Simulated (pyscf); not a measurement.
H₃Si–BH–Cl → B–Cl [singlet] + silane (SiH₄) (1,1-elimination; singlet surface; B–Si, B–H broken, H–Si formed). PySCF, gas phase, ωB97X-D3(BJ)/def2-SVP geometries. MP2 and CC: frozen core, UHF for open shells. ΔMP2 is the change of the MP2 total energy from the triple- to the quadruple-zeta basis. Energies in kcal/mol from the reactant's lowest minimum found.

| level | barrier | reaction energy |
|---|---|---|
| ωB97X-D3(BJ)/def2-TZVP | 71.4 | +62.4 |
| PBE/def2-TZVP | [?] | +61.9 |
| r²SCAN/def2-TZVP | 67.4 | +63.1 |
| B3LYP-D3(BJ)/def2-TZVP | 69.6 | +60.2 |
| HF/def2-TZVP | 77.4 | +51.9 |
| CCSD(T)/def2-TZVPP | 68.8 | +54.7 |
| CCSD(T)/def2-TZVPP + ΔMP2(QZVPP) | [?] | [?] |

### Question
Some entries are withheld; supply them.

### Answer

- PBE/def2-TZVP, barrier: 65.4
- CCSD(T)/def2-TZVPP + ΔMP2(QZVPP), barrier: 68.7
- CCSD(T)/def2-TZVPP + ΔMP2(QZVPP), reaction energy: +55.5

Of the functionals in the table, B3LYP-D3(BJ) is closest to CCSD(T)/def2-TZVPP + ΔMP2(QZVPP) in the barrier (0.9 kcal/mol apart) and PBE least close (3.2 kcal/mol); that level has limits of its own. One saddle was located; it need not be the lowest between these sides. The CCSD(T) − MP2 part came from the unnamed code, without density fitting, on the same reference.
